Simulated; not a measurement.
Compare A (`CC(N)CO`) with its isomer B (`COCCN`).

Gas-phase electronic energies from the program, PBE0-D4/def2-TZVP geometries. CBS: MP2 limit from def2 TZ/QZ plus the TZ coupled-cluster correction, frozen cores. DFT in def2-TZVPP. B3LYP here is the variant with VWN-RPA as its local correlation; programs differ in this. Each species was taken in one conformer, which may not be the lowest.

A:

```xyz
14

C     0.204    1.419    0.271
C     0.508   -0.038   -0.019
N     0.153   -0.339   -1.405
C    -0.316   -0.976    0.858
O    -1.685   -0.870    0.570
H    -0.859    1.622    0.131
H     0.775    2.078   -0.389
H     0.468    1.667    1.301
H     1.572   -0.227    0.194
H     0.569   -1.211   -1.710
H     0.470    0.387   -2.033
H     0.038   -2.009    0.710
H    -0.173   -0.729    1.914
H    -1.724   -0.774   -0.393
```

B:

Z-matrix (Å, degrees):
```
C
O 1 1.402
H 1 1.097 2 112.7
H 1 1.099 2 111.2 3 121.8
H 1 1.090 2 107.3 3 -119.3
C 2 1.409 1 113.7 3 -64.6
C 6 1.521 2 113.0 1 77.9
H 6 1.095 2 105.7 1 -162.3
H 6 1.102 2 110.2 1 -46.0
N 7 1.451 6 115.0 2 57.4
H 7 1.095 6 108.4 2 179.7
H 7 1.095 6 109.8 2 -65.1
H 10 1.014 7 110.1 6 64.8
H 10 1.014 7 109.1 6 -51.4
```

**Question.** Which is lower in electronic energy at CCSD(T)/CBS, and by how much? (An estimate is asked.)

**Answer.** The calculation gave: A, by 15.3 kcal/mol.

**Question.** Give E(B) − E(A) in kcal/mol with MP2/def2-TZVPP, ωB97M-V, CCSD(T)/def2-SVP, B3LYP, HF/def2-TZVPP, B2PLYP, LDA (SPW92). (An estimate is asked.)

**Answer.** The calculation gave: MP2/def2-TZVPP 16.2, ωB97M-V 14.7, CCSD(T)/def2-SVP 14.8, B3LYP 12.4, HF/def2-TZVPP 11.5, B2PLYP 13.6, LDA (SPW92) 16.0. None reverses the order clearly.

**Question.** Does the order hold for the free energy at 298.15 K (harmonic terms from PBE0-D4)? (Best estimate.)

**Answer.** The program gave: Yes: G(B) − G(A) = +14.2 kcal/mol, for one conformer each.

Largest T1 diagnostic: 0.010.

In def2-TZVPP, CCSD(T) changes the Hartree–Fock value by +3.4 kcal/mol (the triples alone add +0.3 kcal/mol) and MP2 changes it by +4.7 kcal/mol. From BLYP to BHLYP (50 % exact exchange), in def2-TZVPP and without D4, E(B) − E(A) moves by +1.4 kcal/mol.

Wall times of runs on species here (14 atoms): PBE0-D4/def2-TZVPP single point (2 runs), 3.4 to 5.5 s each; CCSD(T)/def2-SVP single point (2 runs), 9.5 to 15 s each; B97M-V/def2-TZVPP single point (2 runs), 12 to 18 s each; PBE0-D4/def2-TZVP relaxation (2 runs), 33 to 38 s each; PBE0-D4/def2-TZVP vibrational analysis (2 runs), 3.3 to 5.1 min each; CCSD(T)/def2-TZVPP single point (2 runs), 5.1 to 7.7 min each. They ran on 4 threads of Arm Neoverse N1 or Arm Neoverse V2. The hosts were shared, so the times are rough. The program was a development build.
